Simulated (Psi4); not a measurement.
# CF4 (tetrafluoromethane) at MP2/aug-cc-pVDZ

What is the energy change on altering one bond length of CF4 (tetrafluoromethane) at MP2/aug-cc-pVDZ? 

Program for the calculation: Psi4 1.11.

2 further runs of the same task are left out: 2 set aside as unsound or not needed.

**1. The molecule**

CF4 has 5 atoms, charge 0, and is taken as a singlet. SMILES: `FC(F)(F)F`. The coordinates come from a PBE0-D4/def2-TZVP relaxation.

Bond lengths: F1–C2 1.318 Å, C2–F3 1.318 Å, C2–F4 1.318 Å, C2–F5 1.318 Å. Angles: F1–C2–F3 109.5°, F1–C2–F4 109.5°, F1–C2–F5 109.5°, F3–C2–F4 109.5°, F3–C2–F5 109.5°, F4–C2–F5 109.5°.

**2. A single-point energy at MP2/aug-cc-pVDZ**

Contents of input.json:

```json
{
  "schema_name": "qcschema_input",
  "schema_version": 1,
  "molecule": {
    "schema_name": "qcschema_molecule",
    "schema_version": 2,
    "symbols": ["F", "C", "F", "F", "F"],
    "geometry": [-1.60645618, 0.04781007, 1.869884, 0.01889726, -0.02777897, -0.01568473, 2.18735799, -0.94731971, 0.79387394, -0.87683292, -1.48532473, -1.82585338, 0.37152016, 2.27334053, -0.90083244],
    "molecular_charge": 0,
    "molecular_multiplicity": 1,
    "fix_symmetry": "c1",
    "fix_com": true,
    "fix_orientation": true
  },
  "driver": "energy",
  "model": {
    "method": "mp2",
    "basis": "aug-cc-pVDZ"
  },
  "keywords": {
    "reference": "rhf",
    "puream": true,
    "e_convergence": 1e-09,
    "d_convergence": 1e-08,
    "scf_type": "pk",
    "num_frozen_docc": 5,
    "mp2_type": "conv"
  }
}
```

Run with:

```bash
$ psi4 --qcschema input.json -n 1 --memory 1600MB
```

stdout:

```text
Psi4 1.11 release

   => Loading Basis Set <=

    Name: AUG-CC-PVDZ
    Role: ORBITAL
    Keyword: BASIS

         ---------------------------------------------------------
                                   SCF
                              RHF Reference
                        1 Threads,   1525 MiB Core
         ---------------------------------------------------------

  ==> Geometry <==

    Molecular point group: c1
    Full point group: C1

    Geometry (in Bohr), charge = 0, multiplicity = 1:

       Center              X                  Y                   Z               Mass
    ------------   -----------------  -----------------  -----------------  -----------------
         F           -1.606456180000     0.047810070000     1.869884000000    18.998403162730
         C            0.018897260000    -0.027778970000    -0.015684730000    12.000000000000
         F            2.187357990000    -0.947319710000     0.793873940000    18.998403162730
         F           -0.876832920000    -1.485324730000    -1.825853380000    18.998403162730
         F            0.371520160000     2.273340530000    -0.900832440000    18.998403162730

  Running in c1 symmetry.

  Rotational constants: A =      0.19155  B =      0.19149  C =      0.19148 [cm^-1]
  Rotational constants: A =   5742.61527  B =   5740.65090  C =   5740.50460 [MHz]
  Nuclear repulsion =  206.220055342122350

  Charge       = 0
  Multiplicity = 1
  Electrons    = 42
  Nalpha       = 21
  Nbeta        = 21

  ==> Algorithm <==

  SCF Algorithm Type is PK.
  DIIS enabled.
  MOM disabled.
  Fractional occupation disabled.
  Guess Type is SAD.
  Energy threshold   = 1.00e-09
  Density threshold  = 1.00e-08
  Integral threshold = 1.00e-12

  ==> Primary Basis <==

  Basis Set: AUG-CC-PVDZ
    Blend: AUG-CC-PVDZ
    Number of shells: 45
    Number of basis functions: 115
    Number of Cartesian functions: 125
    Spherical Harmonics?: true
    Max angular momentum: 2

  ==> Integral Setup <==

  Using in-core PK algorithm.
   Calculation information:
      Number of atoms:                   5
      Number of AO shells:              45
      Number of primitives:            125
      Number of atomic orbitals:       125
      Number of basis functions:       115

      Integral cutoff                 1.00e-12
      Number of threads:                 1

  Performing in-core PK
  Using 44495570 doubles for integral storage.
  We computed 534845 shell quartets total.
  Whereas there are 536130 unique shell quartets.

  ==> DiskJK: Disk-Based J/K Matrices <==

    J tasked:                  Yes
    K tasked:                  Yes
    wK tasked:                  No
    Memory [MiB]:             1144
    Schwarz Cutoff:          1E-12

  Minimum eigenvalue in the overlap matrix is 1.5913502503E-03.
  Reciprocal condition number of the overlap matrix is 2.1778919403E-04.
    Using symmetric orthogonalization.

  ==> Pre-Iterations <==

  SCF Guess: Superposition of Atomic Densities via on-the-fly atomic UHF (no occupation information).

   -------------------------
    Irrep   Nso     Nmo
   -------------------------
     A        115     115
   -------------------------
    Total     115     115
   -------------------------

  ==> Iterations <==

                        Total Energy        Delta E     RMS |[F,P]|

   @RHF iter SAD:  -435.18752206054495   -4.35188e+02   0.00000e+00
   @RHF iter   1:  -435.55892541384259   -3.71403e-01   5.24383e-03 ADIIS/DIIS
   @RHF iter   2:  -435.65216636916614   -9.32410e-02   3.21895e-03 ADIIS/DIIS
   @RHF iter   3:  -435.69361697986051   -4.14506e-02   3.19045e-04 ADIIS/DIIS
   @RHF iter   4:  -435.69465482598366   -1.03785e-03   8.30853e-05 DIIS
   @RHF iter   5:  -435.69472095636638   -6.61304e-05   1.90754e-05 DIIS
   @RHF iter   6:  -435.69472518781782   -4.23145e-06   1.53911e-06 DIIS
   @RHF iter   7:  -435.69472521202255   -2.42047e-08   1.92461e-07 DIIS
   @RHF iter   8:  -435.69472521237839   -3.55840e-10   2.66725e-08 DIIS
   @RHF iter   9:  -435.69472521238288   -4.49063e-12   4.85763e-09 DIIS
  Energy and wave function converged.

  ==> Post-Iterations <==

    Orbital Energies [Eh]
    ---------------------

    Doubly Occupied:

       1A    -26.389576     2A    -26.389568     3A    -26.389552
       4A    -26.389516     5A    -11.622999     6A     -1.814761
       7A     -1.687870     8A     -1.687850     9A     -1.687825
      10A     -1.017890    11A     -0.894984    12A     -0.894976
      13A     -0.894969    14A     -0.766970    15A     -0.766964
      16A     -0.713569    17A     -0.713559    18A     -0.713548
      19A     -0.685340    20A     -0.685330    21A     -0.685325

    Virtual:

      22A      0.079537    23A      0.090150    24A      0.090151
      25A      0.090151    26A      0.234594    27A      0.234595
      28A      0.234598    29A      0.241870    30A      0.241871
      31A      0.313761    32A      0.339016    33A      0.339017
      34A      0.339020    35A      0.343895    36A      0.343897
      37A      0.343898    38A      0.373980    39A      0.410310
      40A      0.410336    41A      0.410366    42A      0.498147
      43A      0.498151    44A      0.498153    45A      0.512637
      46A      0.652525    47A      0.652550    48A      0.652556
      49A      0.736170    50A      0.736182    51A      0.935556
      52A      0.935560    53A      0.935566    54A      1.065021
      55A      1.192552    56A      1.192561    57A      1.414418
      58A      1.414428    59A      1.414441    60A      1.471023
      61A      1.471046    62A      1.471058    63A      1.506002
      64A      1.506024    65A      1.565422    66A      1.565428
      67A      1.565432    68A      1.574038    69A      1.574051
      70A      1.574060    71A      1.702837    72A      1.702846
      73A      1.702858    74A      1.812562    75A      1.897299
      76A      1.897303    77A      1.897316    78A      1.906716
      79A      1.906733    80A      2.073375    81A      2.073405
      82A      2.073436    83A      2.422931    84A      2.423736
      85A      2.423800    86A      2.423822    87A      2.656032
      88A      2.656068    89A      2.656089    90A      2.663470
      91A      2.663487    92A      3.451503    93A      3.451506
      94A      3.451520    95A      3.733104    96A      4.852315
      97A      4.852321    98A      4.852556    99A      4.866191
     100A      4.866196   101A      4.866207   102A      4.929573
     103A      4.929580   104A      4.929592   105A      4.948207
     106A      4.948212   107A      4.949312   108A      4.949324
     109A      4.949330   110A      5.139313   111A      5.139326
     112A      5.139328   113A      5.249671   114A      5.249677
     115A      5.249686

    Final Occupation by Irrep:
              A
    DOCC [    21 ]
    NA   [    21 ]
    NB   [    21 ]

  @RHF Final Energy:  -435.69472521238288

   => Energetics <=

    Nuclear Repulsion Energy =            206.2200553421223503
    One-Electron Energy =               -1016.8436803469210190
    Two-Electron Energy =                 374.9288997924157911
    Total Energy =                       -435.6947252123828775

Computation Completed

Properties will be evaluated at   0.000000,   0.000000,   0.000000 [a0]

Properties computed using the SCF density matrix

 Multipole Moments:

 ------------------------------------------------------------------------------------
     Multipole            Electronic (a.u.)      Nuclear  (a.u.)        Total (a.u.)
 ------------------------------------------------------------------------------------

 L = 1.  Multiply by 2.5417464519 to convert [e a0] to [Debye]
 Dipole X            :         -0.7936917            0.7936850           -0.0000067
 Dipole Y            :          1.1702916           -1.1701184            0.0001733
 Dipole Z            :          0.6605709           -0.6604593            0.0001116
 Magnitude           :                                                    0.0002062

 ------------------------------------------------------------------------------------

	total time  =         11 seconds =       0.18 minutes
 MINTS: Wrapper to libmints.

   Calculation information:
      Number of threads:                 1
      Number of atoms:                   5
      Number of AO shells:              45
      Number of SO shells:              45
      Number of primitives:            125
      Number of atomic orbitals:       125
      Number of basis functions:       115

      Number of irreps:                  1
      Integral cutoff                 1.00e-12
      Number of functions per irrep: [ 115 ]

 OEINTS: Overlap, kinetic, potential, dipole, and quadrupole integrals
         stored in file 35.

      Computing two-electron integrals...done
      Computed 22063278 non-zero two-electron integrals.
        Stored in file 33.

  Module OCC Options:
  ----------------------------------------------------------------------------
  ACTIVE                        => (empty)
  BASIS_RELATIVISTIC            => (empty)
  BENCH                         => (empty)
  CACHELEVEL                    => (empty)
  CCL_ENERGY                    => (empty)
  CC_MAXITER                    => (empty)
  CC_TYPE                       => (empty)
  CEPA_OS_SCALE                 => (empty)
  CEPA_SOS_SCALE                => (empty)
  CEPA_SS_SCALE                 => (empty)
  CEPA_TYPE                     => (empty)
  CI_TYPE                       => (empty)
  CUBEPROP_BASIS_FUNCTIONS      => (empty)
  CUBEPROP_FILEPATH             => (empty)
  CUBEPROP_ISOCONTOUR_THRESHOLD => (empty)
  CUBEPROP_ORBITALS             => (empty)
  CUBEPROP_TASKS                => (empty)
  CUBIC_BASIS_TOLERANCE         => (empty)
  CUBIC_BLOCK_MAX_POINTS        => (empty)
  CUBIC_GRID_OVERAGE            => (empty)
  CUBIC_GRID_SPACING            => (empty)
  CUTOFF                        => (empty)
  DDX                           => (empty)
  DEBUG                         => (empty)
  DERTYPE                       => (empty)
  DF_BASIS_CC                   => (empty)
  DIE_IF_NOT_CONVERGED          => (empty)
  DIIS_MAX_VECS                 => (empty)
  DIIS_MIN_VECS                 => (empty)
  DKH_ORDER                     => (empty)
  DOCC                          => (empty)
  DO_DIIS                       => (empty)
  DO_LEVEL_SHIFT                => (empty)
  DO_SCS                        => (empty)
  DO_SOS                        => (empty)
  E3_SCALE                      => (empty)
  EA_POLES                      => (empty)
  EKT_EA                        => (empty)
  EKT_IP                        => (empty)
  EP_EA_POLES                   => (empty)
  EP_IP_POLES                   => (empty)
  EP_MAXITER                    => (empty)
  EXTERNAL_POTENTIAL_SYMMETRY   => (empty)
  E_CONVERGENCE                 => 1e-09           !
  FREEZE_CORE                   => (empty)
  FREEZE_CORE_POLICY            => (empty)
  FROZEN_DOCC                   => (empty)
  FROZEN_UOCC                   => (empty)
  INTEGRAL_PACKAGE              => (empty)
  IP_POLES                      => (empty)
  LEVEL_SHIFT                   => (empty)
  LITERAL_CFOUR                 => (empty)
  LS_THC_BASIS_TOLERANCE        => (empty)
  LS_THC_DF                     => (empty)
  LS_THC_PRUNING_SCHEME         => (empty)
  LS_THC_RADIAL_POINTS          => (empty)
  LS_THC_SPHERICAL_POINTS       => (empty)
  LS_THC_S_EPSILON              => (empty)
  LS_THC_WEIGHTS_TOLERANCE      => (empty)
  MAT_NUM_COLUMN_PRINT          => (empty)
  MAX_MOGRAD_CONVERGENCE        => (empty)
  MAX_RADIAL_MOMENT             => (empty)
  MBIS_D_CONVERGENCE            => (empty)
  MBIS_MAXITER                  => (empty)
  MBIS_PRUNING_SCHEME           => (empty)
  MBIS_RADIAL_POINTS            => (empty)
  MBIS_SPHERICAL_POINTS         => (empty)
  MOGRAD_DAMPING                => (empty)
  MOLDEN_WITH_VIRTUAL           => (empty)
  MO_MAXITER                    => (empty)
  MO_READ                       => (empty)
  MO_STEP_MAX                   => (empty)
  MO_WRITE                      => (empty)
  MP2_OS_SCALE                  => (empty)
  MP2_SOS_SCALE                 => (empty)
  MP2_SOS_SCALE2                => (empty)
  MP2_SS_SCALE                  => (empty)
  MP2_TYPE                      => CONV            !
  MP_TYPE                       => (empty)
  NAT_ORBS                      => (empty)
  NUM_FROZEN_DOCC               => 5               !
  NUM_FROZEN_UOCC               => (empty)
  NUM_GPUS                      => (empty)
  OCC_ORBS_PRINT                => (empty)
  OEPROP                        => (empty)
  OPT_METHOD                    => (empty)
  ORBITAL_OPTIMIZER_PACKAGE     => (empty)
  ORB_OPT                       => FALSE           !
  ORB_RESP_SOLVER               => (empty)
  ORTH_TYPE                     => (empty)
  OS_SCALE                      => (empty)
  PARENT_SYMMETRY               => (empty)
  PCG_BETA_TYPE                 => (empty)
  PCG_CONVERGENCE               => (empty)
  PCG_MAXITER                   => (empty)
  PCM                           => (empty)
  PE                            => (empty)
  PRINT                         => (empty)
  PRINT_NOONS                   => (empty)
  PROPERTIES                    => (empty)
  PROPERTIES_ORIGIN             => (empty)
  PUREAM                        => TRUE            !
  QC_MODULE                     => (empty)
  RAS1                          => (empty)
  RAS2                          => (empty)
  RAS3                          => (empty)
  RAS4                          => (empty)
  RELATIVISTIC                  => (empty)
  RELAXED                       => (empty)
  REMP_A                        => (empty)
  RESTRICTED_DOCC               => (empty)
  RESTRICTED_UOCC               => (empty)
  RMS_MOGRAD_CONVERGENCE        => (empty)
  R_CONVERGENCE                 => (empty)
  SCF_TYPE                      => PK              !
  SCREENING                     => (empty)
  SCS_TYPE                      => (empty)
  SOCC                          => (empty)
  SOS_TYPE                      => (empty)
  SPIN_SCALE_TYPE               => NONE            !
  SS_SCALE                      => (empty)
  SYMMETRIZE                    => (empty)
  TPDM_ABCD_TYPE                => (empty)
  WFN                           => (empty)
  WFN_TYPE                      => OMP2            !
  WRITER_FILE_LABEL             => (empty)
  ZORA_BASIS_TOLERANCE          => (empty)
  ZORA_NR_DEBUG                 => (empty)
  ZORA_PRUNING_SCHEME           => (empty)
  ZORA_RADIAL_POINTS            => (empty)
  ZORA_SPHERICAL_POINTS         => (empty)

 ==============================================================================
 ==============================================================================
 ==============================================================================

                             MP2

 ==============================================================================
 ==============================================================================
 ==============================================================================

	MO spaces per irreps...

	IRREP   FC    OCC   VIR  FV
	==============================
	   A     5    16    94    0
	==============================

	Memory is   1600 MB
	Cost of iabc is    128 MB
	Cost of abcd is    592 MB
	Switching to the incore algorithm for iabc..
	Switching to the incore algorithm for abcd..

	Computing MP2 energy using SCF MOs (Canonical MP2)...
	==============================================================================
	Nuclear Repulsion Energy (a.u.)    :   206.22005534212235
	SCF Energy (a.u.)                  :  -435.69472521238288
	REF Energy (a.u.)                  :  -435.69472521238288
	Alpha-Alpha Contribution (a.u.)    :    -0.13095263731093
	Alpha-Beta Contribution (a.u.)     :    -0.67566311471420
	Beta-Beta Contribution (a.u.)      :    -0.13095263731093
	Scaled_SS Correlation Energy (a.u.):    -0.08730175820729
	Scaled_OS Correlation Energy (a.u.):    -0.81079573765704
	SCS-MP2 Total Energy (a.u.)        :  -436.59282270824724
	SOS-MP2 Total Energy (a.u.)        :  -436.50552095003991
	SCSN-MP2 Total Energy (a.u.)       :  -436.15567849571732
	SCS-MP2-VDW Total Energy (a.u.)    :  -436.69052663652792
	SOS-PI-MP2 Total Energy (a.u.)     :  -436.64065357298273
	MP2 Correlation Energy (a.u.)      :    -0.93756838933606
	MP2 Total Energy (a.u.)            :  -436.63229360171897
	==============================================================================

	total time  =          8 seconds =       0.13 minutes

    Psi4 run time: 0:00:27.10
```

The result, in JSON:

```text
{
 "driver": "energy",
 "model": {
  "method": "mp2",
  "basis": "aug-cc-pVDZ"
 },
 "success": true,
 "return_result": -436.63229360171897,
 "properties": {
  "calcinfo_nbasis": 115,
  "calcinfo_nmo": 115,
  "calcinfo_nalpha": 21,
  "calcinfo_nbeta": 21,
  "calcinfo_natom": 5,
  "nuclear_repulsion_energy": 206.22005534212235,
  "return_energy": -436.63229360171897,
  "scf_one_electron_energy": -1016.843680346921,
  "scf_two_electron_energy": 374.9288997924158,
  "scf_dipole_moment": [-6.731716181263003e-06, 0.0001732506644196441, 0.00011164728574719618],
  "scf_total_energy": -435.6947252123829,
  "scf_iterations": 9,
  "mp2_same_spin_correlation_energy": -0.26190527462186847,
  "mp2_opposite_spin_correlation_energy": -0.6756631147141964,
  "mp2_singles_energy": 0.0,
  "mp2_doubles_energy": -0.9375683893360648,
  "mp2_correlation_energy": -0.9375683893360929,
  "mp2_total_energy": -436.63229360171897
 }
}
```

Run time: 29 s. Hardware: 1 thread of Intel Xeon Platinum 8259CL at 2.50GHz (Skylake/Cascade Lake), shared host; peak memory 0.92 GiB.

(Part 1 of 2 ends here.)
